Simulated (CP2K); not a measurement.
# CF (SMILES [C]F): GFN1-xTB

Aim: the energy change on altering one bond length of CF at GFN1-xTB, from 2 runs. 

The calculation is run with CP2K 2026.2.

1 further run of the same task is left out (set aside as unsound or not needed).

### Step 1. Starting point

CF has 2 atoms, charge 0, and is taken as a doublet. As SMILES, `[C]F`. Geometry: relaxed at GFN2-xTB.

Bond lengths: C1–F2 1.274 Å.

### Step 2. The energy at GFN1-xTB

job.inp

```
&FORCE_EVAL
  METHOD QUICKSTEP
  &DFT
    CHARGE 0
    MULTIPLICITY 2
    UKS T
    &QS
      METHOD XTB
      EPS_DEFAULT 1.0E-10
      &XTB
        GFN_TYPE 1
        CHECK_ATOMIC_CHARGES F
      &END XTB
    &END QS
    &POISSON
      PERIODIC NONE
      POISSON_SOLVER ANALYTIC
    &END POISSON
    &SCF
      SCF_GUESS ATOMIC
      EPS_SCF 1.0E-07
      MAX_SCF 30
      &OT ON
        MINIMIZER DIIS
        PRECONDITIONER FULL_ALL
      &END OT
      &OUTER_SCF
        EPS_SCF 1.0E-07
        MAX_SCF 5
      &END OUTER_SCF
    &END SCF
    &PRINT
      &MOMENTS
        PERIODIC F
        REFERENCE COM
        MAX_MOMENT 1
      &END MOMENTS
      &MO_CUBES
        NLUMO 3
        NHOMO -1
        WRITE_CUBE F
      &END MO_CUBES
      &HIRSHFELD OFF
      &END HIRSHFELD
    &END PRINT
  &END DFT
  &SUBSYS
    &CELL
      ABC [angstrom] 16 16 17.3
      PERIODIC NONE
    &END CELL
    &COORD
      C      0.000000     0.000000     0.000000
      F      0.000000     0.000000     1.274400
    &END COORD
    &TOPOLOGY
      &CENTER_COORDINATES
      &END CENTER_COORDINATES
    &END TOPOLOGY
  &END SUBSYS
&END FORCE_EVAL

&GLOBAL
  PROJECT_NAME job
  RUN_TYPE ENERGY
  PRINT_LEVEL MEDIUM
&END GLOBAL
```

Run with:

```
$ OMP_NUM_THREADS=1 cp2k.psmp -i job.inp -o job.out
```

What it wrote:

```text
CP2K| version string:                                       CP2K version 2026.2
[...]
 GLOBAL| Method name                                                        CP2K
[...]
 GLOBAL| Run type                                                         ENERGY
[...]
                             - Atoms:                                          2
[...]
                             - Spherical basis functions:                      8
[...]
 Number of electrons:                                                          6
[...]
     1 OT DIIS     0.15E+00    0.0     0.04371298        -7.0190074906 -7.02E+00
[...]
     9 OT DIIS     0.15E+00    0.0     0.00000004        -7.0325148110 -1.37E-08
  *** SCF run converged in     9 steps ***
[...]
 TB_DIPOLE| Moment [Debye]          0.00000000       0.00000000      -0.72200402
 TB_DIPOLE| Derivative [a.u.]       0.00000000       0.00000000       0.00000000
[...]
 ENERGY| Total FORCE_EVAL ( QS ) energy [hartree]             -7.032514811014241
[...]
```

Wall time 0.5 s (1 thread of Arm Neoverse V1, shared host).

### Step 3. The distorted shape at the same level

job.inp

```
&force_eval
  method Quickstep
  &dft
    charge 0
    multiplicity 2
    unrestricted_kohn_sham T
    &qs
      method XTB
      eps_default 1.0E-10
      &xtb
        gfn_type 1
        check_atomic_charges F
      &end xtb
    &end qs
    &poisson
      periodic NONE
      poisson_solver ANALYTIC
    &end poisson
    # self-consistent field
    &scf
      scf_guess ATOMIC
      eps_scf 1.0E-07
      max_scf 30
      &ot ON
        minimizer DIIS
        preconditioner FULL_ALL
      &end ot
      &outer_scf
        eps_scf 1.0E-07
        max_scf 5
      &end outer_scf
    &end scf
    # extra output
    &print
      &moments
        periodic F
        reference COM
        max_moment 1
      &end moments
      &mo_cubes
        nlumo 3
        nhomo -1
        write_cube F
      &end mo_cubes
      &hirshfeld OFF
      &end hirshfeld
    &end print
  &end dft
  &subsys
    # vacuum box
    &cell
      abc [angstrom] 16 16 17.3
      periodic NONE
    &end cell
    &coord
      C     -0.017282     0.025042    -0.013940
      F     -0.016911    -0.013149     1.304781
    &end coord
    &topology
      &center_coordinates
      &end center_coordinates
    &end topology
  &end subsys
&end force_eval
&global
  project_name job
  run_type ENERGY
  print_level MEDIUM
&end global
```

Run with:

```
$ OMP_NUM_THREADS=1 cp2k.psmp -i job.inp > job.out 2>&1
```

What it wrote:

```text
CP2K| version string:                                       CP2K version 2026.2
[...]
 GLOBAL| Method name                                                        CP2K
[...]
 GLOBAL| Run type                                                         ENERGY
[...]
                             - Atoms:                                          2
[...]
                             - Spherical basis functions:                      8
[...]
 Number of electrons:                                                          6
[...]
     1 OT DIIS     0.15E+00    0.0     0.05489940        -7.0105414789 -7.01E+00
[...]
    11 OT DIIS     0.15E+00    0.0     0.00000004        -7.0299608351 -1.28E-09
  *** SCF run converged in    11 steps ***
[...]
 TB_DIPOLE| Moment [Debye]         -0.00024408       0.02512552      -0.86757479
 TB_DIPOLE| Derivative [a.u.]       0.00000000       0.00000000       0.00000000
[...]
 ENERGY| Total FORCE_EVAL ( QS ) energy [hartree]             -7.029960835058829
[...]
```

It took 0.52 s on 1 thread of Arm Neoverse V1, shared host.

### Step 4. Results

At GFN1-xTB:

| quantity | value |
| --- | --- |
| first shape: total energy | -7.03251 Eh |
| first shape: dipole moment (from atomic charges alone) | 0.72 D |
| first shape: HOMO energy (highest over α and β) | -9.27 eV |
| first shape: dispersion energy | -0.30 kJ/mol |
| distorted shape: total energy | -7.02996 Eh |
| distorted shape: dipole moment (from atomic charges alone) | 0.87 D |
| distorted shape: HOMO energy (highest over α and β) | -9.57 eV |
| distorted shape: dispersion energy | -0.30 kJ/mol |
| energy change with the C1–F2 bond stretched from 1.274 to 1.319 Å | 0.069 eV |

**Reading.** With the C1–F2 bond stretched from 1.274 to 1.319 Å the energy rises by 0.07 eV (6.7 kJ/mol). The first shape isn't relaxed at this level, so the change isn't measured from a minimum. The dipole (first shape) comes from point charges on the atoms alone, without atomic dipoles, so it is partial. The dipole (distorted shape) comes from point charges on the atoms alone, without atomic dipoles, so it is partial.
